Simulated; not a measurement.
Species: fluoroethane, C2H5F (charge 0, singlet). 
Structure (B3LYP-D3(BJ)/def2-TZVP minimum search):
```
C
H 1 1.0924
H 1 1.0924 2 108.97
F 1 1.3997 2 107.10 3 115.53
C 1 1.5091 2 111.78 3 -124.04
H 5 1.0906 1 110.73 2 -58.47
H 5 1.0906 6 108.67 1 121.82
H 5 1.0924 6 108.40 7 117.62
```

Dipole moments at this geometry, in debye (magnitudes).

```tsv
level	program	dipole (D)
SVWN5/def2-TZVPD	unnamed code	1.94
BLYP/def2-TZVPD	unnamed code	1.91
revPBE/def2-TZVPD	unnamed code	1.86
r2SCAN/def2-TZVPD	unnamed code	1.93
r2SCAN0/def2-TZVPD	unnamed code	2.00
CCSD(T)/aug-cc-pVDZ	unnamed code	1.97
```

Measured: 1.96 D (NIST CCCBDB, as tabulated in the package chemicals), a vibrational average. This is an older compilation, not checked against later work.
